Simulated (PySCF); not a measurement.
Gas-phase reaction: 2 CHF + C2F4 ⇌ 2 C2HF3

Method: PySCF energies plus ideal-gas RRHO corrections (1 bar). † marks an energy on the PBE0/def2-TZVP geometry and frequencies; other levels use their own. MP2 and CCSD(T) freeze the core. 6-31G* has spherical d functions here. All species are closed-shell singlets. CHF: computed as isolated molecules; such fragments, hydroxides, amides, oligomers or adducts are transient or little studied in the gas. MP2 isn't extrapolated to the basis-set limit; its ΔH°(298 K) is -655.6 kJ in def2-SVP and -651.7 kJ in def2-TZVPP. CCSD(T) isn't extrapolated to the basis-set limit; its ΔH°(298 K) is -610.7 kJ in def2-SVP and -605.5 kJ in def2-TZVPP. The harmonic model lacks anharmonicity and excited electronic states, which grow with temperature; levels with a mode under 35 cm⁻¹ are left out.

```tsv
level	ΔE electronic, kJ	ΔH°(298 K), kJ	ΔS°(298 K), J/K	ΔG°(800 K), kJ
CCSD(T)/def2-TZVPP†	-631	-606	-162	-475
HF/6-31G*	-579	-552	-163	-420
MP2/def2-SVP†	-681	-656	-162	-525
PBE/def2-SVP	-690	-666	-161	-536
PBE/def2-TZVP†	-672	-647	-162	-516
PBE0/def2-QZVP†	-678	-653	-162	-523
LDA/def2-TZVP†	-753	-728	-162	-598
ωB97X-V/def2-TZVP†	-643	-618	-162	-488
```
ΔH° is lowest at LDA/def2-TZVP† and highest at HF/6-31G*. No reference value is set beside these.
